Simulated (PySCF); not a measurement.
Screening by computed properties: pick the candidate that meets the target.

Each SMILES stands for a single optimised conformer of the isolated species (atoms past krypton carry core potentials, spin–orbit coupling is left out); the electronic structure was computed with PySCF and density fitting.

Dipoles, sizes and rotational constants follow the conformer. The torsions of the flexible species, by atom-mapped SMILES:
- `[CH2:1]=[C:2]([Br:3])/[C:4]([CH3:5])=[CH:6]/[CH2:7][F:8]`: C1–C2–C4–C5 -1°, C4–C6–C7–F8 -177°
- `[CH3:1][P+:2]([CH3:3])([CH3:4])[Al-:5]([Cl:6])([Cl:7])[Cl:8]`: C1–P2–Al5–Cl6 -61°
- `[CH3:1][CH2:2][c:3]1[cH:4][cH:5][c:6]([Cl:7])[cH:8][cH:9]1`: C1–C2–C3–C4 89°
- `[F:1][CH:2]([F:3])[c:4]1[cH:5][cH:6][cH:7][o:8]1`: F1–C2–C4–C5 70°

The conformers of `CB1CCCC1` aren't listed.

(1) Wanted: lowest singlet excitation between 4.5 eV and 5.7 eV (TDDFT CAM-B3LYP/def2-SVPD) and static isotropic polarisability above 103 au (CAM-B3LYP/def2-SVPD), at PBE0-D3(BJ)/def2-SVP geometries. Which candidate meets both?
A. `CC(C)[Te]C(C)C`
B. `CB1CCCC1`
C. `[SiH4]`
D. `CCc1ccc(Cl)cc1`
E. `[SiH2](C)Cl`
F. `C(=C\CF)(/C(Br)=C)C`
G. `C[P+](C)(C)[Al-]([Cl])([Cl])[Cl]`

(2) Wanted: HOMO energy between -10 eV and -9 eV (CAM-B3LYP/def2-SVPD) and electronic spatial extent ⟨r²⟩ about the centre of nuclear charge below 800 bohr² (CAM-B3LYP/def2-SVPD), at PBE0-D3(BJ)/def2-SVP geometries. Which candidate meets both?
A. `FC(F)c1ccco1`
B. `C=C(Br)/C(C)=C/CF`
C. `[H][Ga]([H])[N]=C=O`
D. `[SiH4]`
E. `C[P+](C)(C)[Al-]([Cl])([Cl])[Cl]`
F. `C[SiH2]Cl`

(3) Wanted: lowest triplet excitation (Tamm–Dancoff) between 3.2 eV and 5 eV (TDA CAM-B3LYP/def2-SVPD) and HOMO–LUMO gap above 7.6 eV (CAM-B3LYP/def2-SVPD), at PBE0-D3(BJ)/def2-SVP geometries. Which candidate meets both?
A. `FC(F)c1ccco1`
B. `[SiH4]`
C. `C=C(Br)/C(C)=C/CF`
D. `Cl[SiH2]C`
E. `C([N](C)[GeH3])C`
F. `CC(C)[Te]C(C)C`

## Answers

(1) D. Computed values:
```
                         species  lowest singlet excitation  static isotropic polarisability
                  CC(C)[Te]C(C)C                    3.72 eV                         119.9 au
                  CCc1ccc(Cl)cc1                    5.22 eV                         108.1 au
             C(=C\CF)(/C(Br)=C)C                    5.48 eV                          98.7 au
                        CB1CCCC1                    6.02 eV                          71.5 au
C[P+](C)(C)[Al-]([Cl])([Cl])[Cl]                    7.38 eV                         124.5 au
                     [SiH2](C)Cl                    7.50 eV                          53.9 au
                          [SiH4]                    9.27 eV                          31.7 au
```

(2) C. Computed values:
```
                         species  HOMO energy  electronic spatial extent ⟨r²⟩ about the centre of nuclear charge
                          [SiH4]    -11.25 eV                                                           69 bohr²
                       C[SiH2]Cl    -10.15 eV                                                          409 bohr²
             [H][Ga]([H])[N]=C=O     -9.55 eV                                                          617 bohr²
C[P+](C)(C)[Al-]([Cl])([Cl])[Cl]     -9.44 eV                                                         2273 bohr²
                    FC(F)c1ccco1     -8.48 eV                                                          903 bohr²
               C=C(Br)/C(C)=C/CF     -8.20 eV                                                         1841 bohr²
```

(3) A. Computed values:
| species | lowest triplet excitation (Tamm–Dancoff) | HOMO–LUMO gap |
| --- | --- | --- |
| C=C(Br)/C(C)=C/CF | 3.10 eV | 7.90 eV |
| CC(C)[Te]C(C)C | 3.26 eV | 7.25 eV |
| FC(F)c1ccco1 | 3.91 eV | 9.06 eV |
| C([N](C)[GeH3])C | 5.34 eV | 8.45 eV |
| Cl[SiH2]C | 7.09 eV | 11.11 eV |
| [SiH4] | 8.50 eV | 12.36 eV |

Time and hardware: 10 timed runs behind this (TDDFT CAM-B3LYP/def2-SVPD; inputs of 5 to 21 atoms) took 2 s to 3.5 min of wall time each (median 78 s), on one thread of various AMD EPYC, Arm Neoverse and Intel Xeon processors (where recorded). Some hosts were shared, so the times are rough.
